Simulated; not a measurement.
Reaction: C3H6O (SMILES C[C@H]1CO1) → CH3 (SMILES [CH3], doublet) + C2H3O (SMILES [CH]1CO1, doublet) (the C-C bond breaks)
Each species at its own B3LYP-D3(BJ)/def2-TZVP minimum.

Property: bond dissociation energy (electronic), in kcal/mol. UHF or UKS for unpaired electrons; spin-orbit terms are left out. CBS(X,Y): correlation extrapolated as X^-3, Hartree-Fock from the larger set. A bracket is a step between two methods taken in the basis named. Functionals run without relativity, which enters their misses. '+ core + X2C': CCSD(T) terms for core correlation (cc-pwCVTZ) and scalar relativity (cc-pVTZ-DK).

CCSD(T)/CBS(cc-pVTZ,cc-pVQZ) + [CCSDT(Q) - CCSD(T)]/cc-pVDZ + core + X2C gives 102.8 kcal/mol.

Problem. How far off this value is PBE/def2-TZVPD, in which direction, and which of these levels come nearer: r2SCAN/def2-TZVPD, B3LYP/def2-TZVPD, CCSD(T)/CBS(cc-pVTZ,cc-pVQZ) + core + X2C?

Solution. PBE gives 98.7 kcal/mol, 4.1 kcal/mol below it. Differences of the others: r2SCAN/def2-TZVPD -8.8; B3LYP/def2-TZVPD -7.8; CCSD(T)/CBS(cc-pVTZ,cc-pVQZ) + core + X2C 0.2 kcal/mol. Nearer than PBE: CCSD(T)/CBS(cc-pVTZ,cc-pVQZ) + core + X2C.
